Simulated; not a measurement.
**Molecular dynamics of CNaSi**

input.yaml

```yaml
crystal:
  periodic: [false, false, false]
  atoms:
    - { symbol: Na, position_ang: [0.967444, 1.275667, 0.586364] }
    - { symbol: C, position_ang: [-0.844742, 0.121158, -0.266346] }
    - { symbol: Si, position_ang: [-0.122702, -1.396825, -0.320018] }
magnetization:
  spin_polarized: true
  initial_magnetization: 1
basis:
  gaussian: { orbitals: def2-SVP }
hamiltonian:
  xc: pbe0
md:
  timestep: 2.0
  n_steps: 91
  ensemble: nvt_langevin
  temperature: 2000.0
  initial_velocities: maxwell_boltzmann
  seed: 222391
  friction: 0.05
```

Launched with:

```bash
$ dft run input.yaml --threads 1 --pin off --max-ram 2048MiB --backend cpu --events-out ev --progress --plain --runs-dir out
```

It starts from a relaxed structure.

Output, in part (one step line in 2, the closing report, with atoms numbered from 0):

```
md step     0: t =     0.00 fs  T =  1333.3 K  F+E_penalty+E_count = -13314.18789634 eV  E_kin = 0.517040 eV  (89 SCF iters)
md step     2: t =     4.00 fs  T =  1325.4 K  F+E_penalty+E_count = -13314.12654987 eV  E_kin = 0.513957 eV  (50 SCF iters)
md step     4: t =     8.00 fs  T =  1319.2 K  F+E_penalty+E_count = -13314.10828292 eV  E_kin = 0.511556 eV  (51 SCF iters)
md step     6: t =    12.00 fs  T =  1848.1 K  F+E_penalty+E_count = -13314.16270727 eV  E_kin = 0.716669 eV  (47 SCF iters)
md step     8: t =    16.00 fs  T =  1829.6 K  F+E_penalty+E_count = -13314.08071255 eV  E_kin = 0.709468 eV  (44 SCF iters)
md step    10: t =    20.00 fs  T =  2134.4 K  F+E_penalty+E_count = -13314.00549623 eV  E_kin = 0.827659 eV  (45 SCF iters)
md step    12: t =    24.00 fs  T =  1796.5 K  F+E_penalty+E_count = -13314.10738493 eV  E_kin = 0.696656 eV  (47 SCF iters)
md step    14: t =    28.00 fs  T =  1022.7 K  F+E_penalty+E_count = -13314.12304173 eV  E_kin = 0.396592 eV  (50 SCF iters)
md step    16: t =    32.00 fs  T =   692.5 K  F+E_penalty+E_count = -13314.05269268 eV  E_kin = 0.268541 eV  (63 SCF iters)
md step    18: t =    36.00 fs  T =  1127.6 K  F+E_penalty+E_count = -13314.07934197 eV  E_kin = 0.437258 eV  (61 SCF iters)
md step    20: t =    40.00 fs  T =  1135.7 K  F+E_penalty+E_count = -13314.10092709 eV  E_kin = 0.440398 eV  (48 SCF iters)
md step    22: t =    44.00 fs  T =  1280.6 K  F+E_penalty+E_count = -13313.94278932 eV  E_kin = 0.496595 eV  (43 SCF iters)
md step    24: t =    48.00 fs  T =   740.1 K  F+E_penalty+E_count = -13313.86562895 eV  E_kin = 0.287007 eV  (38 SCF iters)
md step    26: t =    52.00 fs  T =  1908.7 K  F+E_penalty+E_count = -13314.07175668 eV  E_kin = 0.740168 eV  (48 SCF iters)
md step    28: t =    56.00 fs  T =  1754.1 K  F+E_penalty+E_count = -13313.97072847 eV  E_kin = 0.680215 eV  (63 SCF iters)
md step    30: t =    60.00 fs  T =  1604.2 K  F+E_penalty+E_count = -13313.74169511 eV  E_kin = 0.622086 eV  (407 SCF iters)
md step    32: t =    64.00 fs  T =  2090.3 K  F+E_penalty+E_count = -13313.72485201 eV  E_kin = 0.810565 eV  (167 SCF iters)
md step    34: t =    68.00 fs  T =  2917.3 K  F+E_penalty+E_count = -13313.94606665 eV  E_kin = 1.131269 eV  (66 SCF iters)
md step    36: t =    72.00 fs  T =  4243.5 K  F+E_penalty+E_count = -13314.05817277 eV  E_kin = 1.645545 eV  (63 SCF iters)
md step    38: t =    76.00 fs  T =  2899.7 K  F+E_penalty+E_count = -13313.95994164 eV  E_kin = 1.124457 eV  (48 SCF iters)
md step    40: t =    80.00 fs  T =  1831.3 K  F+E_penalty+E_count = -13314.00644698 eV  E_kin = 0.710135 eV  (51 SCF iters)
md step    42: t =    84.00 fs  T =  2408.7 K  F+E_penalty+E_count = -13314.02288288 eV  E_kin = 0.934036 eV  (60 SCF iters)
md step    44: t =    88.00 fs  T =  4890.2 K  F+E_penalty+E_count = -13313.85491960 eV  E_kin = 1.896304 eV  (71 SCF iters)
md step    46: t =    92.00 fs  T =  2410.6 K  F+E_penalty+E_count = -13313.67292962 eV  E_kin = 0.934794 eV  (189 SCF iters)
md step    48: t =    96.00 fs  T =  1178.1 K  F+E_penalty+E_count = -13313.62197276 eV  E_kin = 0.456835 eV  (62 SCF iters)
md step    50: t =   100.00 fs  T =  2003.8 K  F+E_penalty+E_count = -13313.74139403 eV  E_kin = 0.777019 eV  (231 SCF iters)
md step    52: t =   104.00 fs  T =  2650.8 K  F+E_penalty+E_count = -13313.97457962 eV  E_kin = 1.027924 eV  (60 SCF iters)
md step    54: t =   108.00 fs  T =  3065.2 K  F+E_penalty+E_count = -13313.87998870 eV  E_kin = 1.188639 eV  (48 SCF iters)
md step    56: t =   112.00 fs  T =  2109.1 K  F+E_penalty+E_count = -13313.59798166 eV  E_kin = 0.817872 eV  (54 SCF iters)
md step    58: t =   116.00 fs  T =  2762.9 K  F+E_penalty+E_count = -13313.54330335 eV  E_kin = 1.071385 eV  (48 SCF iters)
md step    60: t =   120.00 fs  T =  3727.1 K  F+E_penalty+E_count = -13313.97689695 eV  E_kin = 1.445286 eV  (64 SCF iters)
md step    62: t =   124.00 fs  T =  1737.5 K  F+E_penalty+E_count = -13313.90909748 eV  E_kin = 0.673755 eV  (68 SCF iters)
md step    64: t =   128.00 fs  T =   635.6 K  F+E_penalty+E_count = -13313.84399587 eV  E_kin = 0.246458 eV  (66 SCF iters)
md step    66: t =   132.00 fs  T =   742.0 K  F+E_penalty+E_count = -13313.97530038 eV  E_kin = 0.287748 eV  (68 SCF iters)
md step    68: t =   136.00 fs  T =  1679.9 K  F+E_penalty+E_count = -13314.06961448 eV  E_kin = 0.651448 eV  (59 SCF iters)
md step    70: t =   140.00 fs  T =  1221.0 K  F+E_penalty+E_count = -13313.96711064 eV  E_kin = 0.473469 eV  (45 SCF iters)
md step    72: t =   144.00 fs  T =   728.5 K  F+E_penalty+E_count = -13313.84846512 eV  E_kin = 0.282491 eV  (47 SCF iters)
md step    74: t =   148.00 fs  T =  2340.0 K  F+E_penalty+E_count = -13313.98406643 eV  E_kin = 0.907389 eV  (46 SCF iters)
md step    76: t =   152.00 fs  T =  1956.4 K  F+E_penalty+E_count = -13314.11080288 eV  E_kin = 0.758654 eV  (50 SCF iters)
md step    78: t =   156.00 fs  T =  2315.8 K  F+E_penalty+E_count = -13314.06781770 eV  E_kin = 0.898008 eV  (63 SCF iters)
md step    80: t =   160.00 fs  T =  1826.2 K  F+E_penalty+E_count = -13313.89915864 eV  E_kin = 0.708151 eV  (64 SCF iters)
md step    82: t =   164.00 fs  T =  3028.5 K  F+E_penalty+E_count = -13313.83662094 eV  E_kin = 1.174402 eV  (68 SCF iters)
md step    84: t =   168.00 fs  T =  2871.0 K  F+E_penalty+E_count = -13313.89939819 eV  E_kin = 1.113298 eV  (71 SCF iters)
md step    86: t =   172.00 fs  T =  1694.7 K  F+E_penalty+E_count = -13313.97726699 eV  E_kin = 0.657166 eV  (52 SCF iters)
md step    88: t =   176.00 fs  T =  1831.2 K  F+E_penalty+E_count = -13314.08366121 eV  E_kin = 0.710121 eV  (47 SCF iters)
md step    90: t =   180.00 fs  T =  1131.7 K  F+E_penalty+E_count = -13314.12980078 eV  E_kin = 0.438836 eV  (43 SCF iters)
md step    91: t =   182.00 fs  T =  1243.7 K  F+E_penalty+E_count = -13314.10412509 eV  E_kin = 0.482266 eV  (83 SCF iters)
Total energy: -13314.10415845 eV, -489.2843031990 hartree
Atom 0 at     0.243685     1.360591     1.409956 Å, force    -0.124653    -0.589656    -0.122695 eV/Å
Atom 1 at    -0.315838    -1.061496     1.058218 Å, force    -0.277168     0.487308     1.320166 eV/Å
Atom 2 at     0.190230    -1.002291    -0.511656 Å, force     0.401821     0.102348    -1.197471 eV/Å
Dipole moment:     0.249378     1.510330     0.538370 e Å
```

All steps were run. A run of 0.18 ps of so small a system gives no equilibrium averages.

The same pairs are bonded in the first frame and the last. Pairs count as bonded within 1.25 times the sum of covalent radii (0.12 Å more for H–H).

Last frame:

```xyz
3
Properties=species:S:1:pos:R:3
Na 0.244 1.361 1.410
C -0.316 -1.062 1.058
Si 0.190 -1.002 -0.512
```

Time of the run: 5.8 min on 1 thread of Arm Neoverse V1 (shared host), peak memory 0.14 GiB.
